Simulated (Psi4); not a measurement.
# C2H3F (SMILES C=CF) at OMP2/def2-TZVP (density fitting for correlation)

What is the vertical ionisation energy of C2H3F at OMP2/def2-TZVP (density fitting for correlation)? 

The calculation is run with Psi4 1.11.

## 1. The molecule

C2H3F: 6 atoms, total charge 0, spin state singlet. As SMILES, `C=CF`. The coordinates come from a PBE0-D4/def2-TZVP relaxation.

Bond lengths: C1–C2 1.316 Å, C2–F3 1.336 Å, C1–H4 1.082 Å, C1–H5 1.081 Å, C2–H6 1.084 Å. Angles: C1–C2–F3 122.3°, C1–C2–H6 125.7°, F3–C2–H6 112.0°, C2–C1–H4 121.6°, C2–C1–H5 119.2°, H4–C1–H5 119.2°.

## 2. The energy at OMP2/def2-TZVP (density fitting for correlation)

Input file job.dat:

```
memory 1600 MB

molecule geom {
  0 1
  C     -0.536200     0.076400    -0.442800
  C      0.490000    -0.016300     0.376600
  F      0.966200    -1.192400     0.795500
  H     -1.043900    -0.803300    -0.816600
  H     -0.880200     1.054100    -0.749700
  H      1.046100     0.817400     0.790700
  symmetry c1
}

set {
  puream true
  e_convergence 1e-09
  d_convergence 1e-08
  scf_type pk
  num_frozen_docc 3
}

energy_value, wavefunction = energy("omp2/def2-TZVP", return_wfn=True)
```

Command:

```bash
$ psi4 -n 1 job.dat job.out
```

job.out:

```text
[...]
  Running in c1 symmetry.
[...]
  Nuclear repulsion =   67.793297819280994
[...]
  Multiplicity = 1
[...]
  Nalpha       = 12
  Nbeta        = 12
[...]
    Number of basis functions: 111
[...]
   @RHF iter   1:  -176.88996316158423   -6.73652e-01   3.33064e-03 DIIS/ADIIS
[...]
   @RHF iter  12:  -176.96153061619907   -2.33058e-12   2.28186e-09 DIIS
[...]
    Orbital Energies [Eh]
    ---------------------
    Doubly Occupied:
       1A    -26.306247     2A    -11.325120     3A    -11.232666
       4A     -1.627610     5A     -1.052453     6A     -0.837005
       7A     -0.739442     8A     -0.691589     9A     -0.684384
      10A     -0.588174    11A     -0.556863    12A     -0.385540
[...]
  @RHF Final Energy:  -176.96153061619907
   => Energetics <=
    Nuclear Repulsion Energy =             67.7932978192809941
    One-Electron Energy =                -377.4554702394936498
    Two-Electron Energy =                 132.7006418040135713
    Total Energy =                       -176.9615306161990702
[...]
 Multipole Moments:
 ------------------------------------------------------------------------------------
     Multipole            Electronic (a.u.)      Nuclear  (a.u.)        Total (a.u.)
 ------------------------------------------------------------------------------------
 L = 1.  Multiply by 2.5417464519 to convert [e a0] to [Debye]
 Dipole X            :          2.2330738           -2.4216048           -0.1885310
 Dipole Y            :         -2.4071493            2.9732680            0.5661187
 Dipole Z            :          1.8581452           -2.0273148           -0.1691697
 Magnitude           :                                                    0.6202038
[...]
	Warning: cc_lambda option is changed to TRUE
	For this residual convergence, default PCG convergence is:     1.00e-07
[...]
	DF-MP2 Total Energy (a.u.)         :  -177.52546708412220
[...]
	DF-MP2 Total Energy (a.u.)         :  -177.53272455847173
[...]
	DF-OMP2 Total Energy (a.u.)        :  -177.53272455847861
[...]
```

Wall time 16 s (1 thread of Intel Xeon 6975P-C (Granite Rapids), shared host); peak memory 0.48 GiB.

## 3. The doublet cation, same level

Input file c2h3f.xyz:

```xyz
6
C2H3F
C     -0.536200     0.076400    -0.442800
C      0.490000    -0.016300     0.376600
F      0.966200    -1.192400     0.795500
H     -1.043900    -0.803300    -0.816600
H     -0.880200     1.054100    -0.749700
H      1.046100     0.817400     0.790700
```

Input file run.py:

```python
import psi4

psi4.set_memory('1600 MB')
psi4.set_num_threads(1)
psi4.core.set_output_file('output.dat', False)

with open('c2h3f.xyz') as f:
    atoms = ''.join(f.readlines()[2:])
m = psi4.geometry('1 2\n' + atoms + 'symmetry c1')

psi4.set_options({
    'reference': 'uhf',
    'puream': True,
    'e_convergence': 1e-09,
    'd_convergence': 1e-08,
    'scf_type': 'pk',
    'num_frozen_docc': 3,
    'maxiter': 100,
})

e_tot, wfn = psi4.energy('omp2/def2-TZVP', return_wfn=True)
print(f'omp2/def2-TZVP energy: {e_tot:.10f} Eh')
```

Command:

```bash
$ python run.py
```

output.dat:

```text
[...]
  Running in c1 symmetry.
[...]
  Nuclear repulsion =   67.793297819280994
[...]
  Multiplicity = 2
[...]
  Nalpha       = 12
  Nbeta        = 11
[...]
    Number of basis functions: 111
[...]
   @UHF iter   1:  -176.56166139696353   -3.45350e-01   2.72596e-03 DIIS/ADIIS
[...]
   @UHF iter  15:  -176.62450636018369   -1.25908e-11   5.30803e-09 DIIS
[...]
   @S^2 Observed:                7.559137255E-01
[...]
    Orbital Energies [Eh]
    ---------------------
    Alpha Occupied:
       1A    -26.605133     2A    -11.680728     3A    -11.586130
       4A     -1.918346     5A     -1.420033     6A     -1.141384
       7A     -1.039144     8A     -0.995153     9A     -0.988650
      10A     -0.895169    11A     -0.859760    12A     -0.759854
    Alpha Virtual:
      13A     -0.163784    14A     -0.045182    15A     -0.026362
      16A     -0.007987    17A      0.015573    18A      0.061364
      19A      0.071398    20A      0.081088    21A      0.179523
      22A      0.184461    23A      0.190400    24A      0.246240
      25A      0.302855    26A      0.338126    27A      0.365836
[...]
  @UHF Final Energy:  -176.62450636018369
   => Energetics <=
    Nuclear Repulsion Energy =             67.7932978192809941
    One-Electron Energy =                -370.0425759469826517
    Two-Electron Energy =                 125.6247717675179558
    Total Energy =                       -176.6245063601836875
  UHF NO Occupations:
  HONO-2 :   10  A 1.9994355
  HONO-1 :   11  A 1.9986462
[...]
 Multipole Moments:
 ------------------------------------------------------------------------------------
     Multipole            Electronic (a.u.)      Nuclear  (a.u.)        Total (a.u.)
 ------------------------------------------------------------------------------------
 L = 1.  Multiply by 2.5417464519 to convert [e a0] to [Debye]
 Dipole X            :          1.5188550           -2.4216048           -0.9027498
 Dipole Y            :         -1.5895125            2.9732680            1.3837555
 Dipole Z            :          1.2621157           -2.0273148           -0.7651991
 Magnitude           :                                                    1.8207873
[...]
	Warning: cc_lambda option is changed to TRUE
	For this residual convergence, default PCG convergence is:     1.00e-07
[...]
	DF-SCS-MP2 Total Energy (a.u.)     :  -177.13105506476626
	DF-SOS-MP2 Total Energy (a.u.)     :  -177.12851603249092
[...]
	DF-SCS-OMP2 Total Energy (a.u.)    :  -177.13940384745413
	DF-SOS-OMP2 Total Energy (a.u.)    :  -177.09550802648877
	DF-SCS(N)-OMP2 Total Energy (a.u.) :  -176.84415083304219
[...]
	DF-OMP2 Total Energy (a.u.)        :  -177.14667430127363
[...]
```

The script printed:

```text
omp2/def2-TZVP energy: -177.1466743013 Eh
```

Run time: 41 s. Hardware: 1 thread of Intel Xeon 6975P-C (Granite Rapids), shared host; peak memory 0.47 GiB.

## 4. Outcome

Level: OMP2/def2-TZVP (density fitting for correlation), 3 core orbitals frozen.

| quantity | value |
| --- | --- |
| singlet C2H3F: total energy | -177.53272 Eh |
| singlet C2H3F: HOMO energy (Hartree–Fock orbitals) | -10.49 eV |
| singlet C2H3F: LUMO energy (Hartree–Fock orbitals) | 4.11 eV |
| singlet C2H3F: HOMO–LUMO gap (Hartree–Fock orbitals) | 14.60 eV |
| singlet C2H3F: correlation energy (3 core orbitals frozen) | -571.2 mEh |
| doublet cation: total energy | -177.14667 Eh |
| doublet cation: HOMO energy (Hartree–Fock orbitals) (highest over α and β) | -20.68 eV |
| doublet cation: LUMO energy (Hartree–Fock orbitals) (lowest over α and β) | -8.00 eV |
| doublet cation: correlation energy (3 core orbitals frozen) | -522.2 mEh |
| doublet cation: ⟨S²⟩ of the reference determinant | 0.756 |
| vertical ionisation energy (to the doublet cation) | 10.505 eV |

What this shows: The vertical ionisation energy comes to 10.50 eV (242 kcal/mol).
